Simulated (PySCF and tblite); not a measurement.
Results of a calculation; reference values are marked as such.
C4H8, numbered as in [CH2:1]=[CH:2][CH2:3][CH3:4].

The ensemble was built from 90 distance-geometry starts (ETKDG and KDG, MMFF94s, GFN2-xTB) and rests on PBE0-D3(BJ)/def2-SVP geometries. Free energies are PBE0-D3(BJ)/def2-TZVP (IEF-PCM, chloroform) single points with GFN2-xTB rigid-rotor and vibrational terms (modes under about 100 cm⁻¹ blended into free rotors). Symmetry numbers and mirror images are counted. Conformers within 3 kcal/mol (GFN2-xTB free energy) were kept, 8 at most. Couplings: B3LYP/pcJ-1 (gas phase; spin-dipole term only for pairs with B, N, F, Si or P). Couplings are for ¹³C, ¹H. Of two unlike H on one atom, a is the less shielded (WP04/pcSseg-1 (IEF-PCM, chloroform)). Run with PySCF (density fitting) and tblite.

Torsions listed: C1–C2–C3–C4. Of a mirror pair one member is shown.

| conformer | shape | weight % |
| --- | --- | --- |
| 1 | -120° | 70.1 |
| 2 | 0° | 29.9 |

Q: Give the couplings in each conformer and the averages at 298.15 K (pairs that fast motion interchanges averaged).

A: 
| coupling | pairs | 1 | 2 | average (Hz) |
| --- | --- | --- | --- | --- |
| ¹J(C1,C2) | 1 | 76.7 | 77.5 | 77.0 |
| ¹J(C1,H1b) | 1 | 168.2 | 168.6 | 168.3 |
| ¹J(C1,H1a) | 1 | 163.7 | 163.6 | 163.7 |
| ²J(C1,H2) | 1 | 1.2 | 0.2 | 0.9 |
| ³J(C1,H3) | 2 | 7.2 | 6.4 | 6.9 |
| ¹J(C2,C3) | 1 | 45.0 | 44.6 | 44.9 |
| ²J(H1b,C2) | 1 | -0.8 | -0.3 | -0.7 |
| ²J(H1a,C2) | 1 | -1.3 | -1.7 | -1.4 |
| ¹J(C2,H2) | 1 | 157.2 | 158.4 | 157.6 |
| ²J(C2,H3) | 2 | -5.8 | -7.9 | -6.5 |
| ³J(C2,H4) | 3 | 5.8 | 5.5 | 5.7 |
| ¹J(C3,C4) | 1 | 36.4 | 38.0 | 36.9 |
| ³J(H1b,C3) | 1 | 12.4 | 11.3 | 12.1 |
| ³J(H1a,C3) | 1 | 7.8 | 6.4 | 7.4 |
| ²J(H2,C3) | 1 | 5.6 | 5.6 | 5.6 |
| ¹J(C3,H3) | 2 | 131.4 | 129.8 | 130.9 |
| ²J(C3,H4) | 3 | -3.4 | -3.6 | -3.5 |
| ⁴J(H1b,C4) | 1 | -1.7 | 0.5 | -1.0 |
| ⁴J(H1a,C4) | 1 | -1.8 | 0.2 | -1.2 |
| ³J(H2,C4) | 1 | 3.0 | 7.2 | 4.2 |
| ²J(H3,C4) | 2 | -4.6 | -3.5 | -4.3 |
| ¹J(C4,H4) | 3 | 133.1 | 132.4 | 132.9 |
| ²J(H1b,H1a) | 1 | 2.4 | 1.7 | 2.2 |
| ³J(H1b,H2) | 1 | 11.1 | 12.0 | 11.4 |
| ⁴J(H1b,H3) | 2 | -1.5 | -3.2 | -2.0 |
| ³J(H1a,H2) | 1 | 17.8 | 18.7 | 18.1 |
| ⁴J(H1a,H3) | 2 | -1.8 | -3.3 | -2.3 |
| ³J(H2,H3) | 2 | 8.4 | 4.5 | 7.2 |
| ²J(H3,H3) | 1 | -14.9 | -22.4 | -17.1 |
| ³J(H3,H4) | 6 | 8.4 | 8.0 | 8.3 |
| ²J(H4,H4) | 3 | -13.9 | -14.0 | -13.9 |

Time and hardware: the calculation behind this (12 atoms in its input) took 47 s (wall time) on one thread of Arm Neoverse V2. The host was shared, so the time is rough.
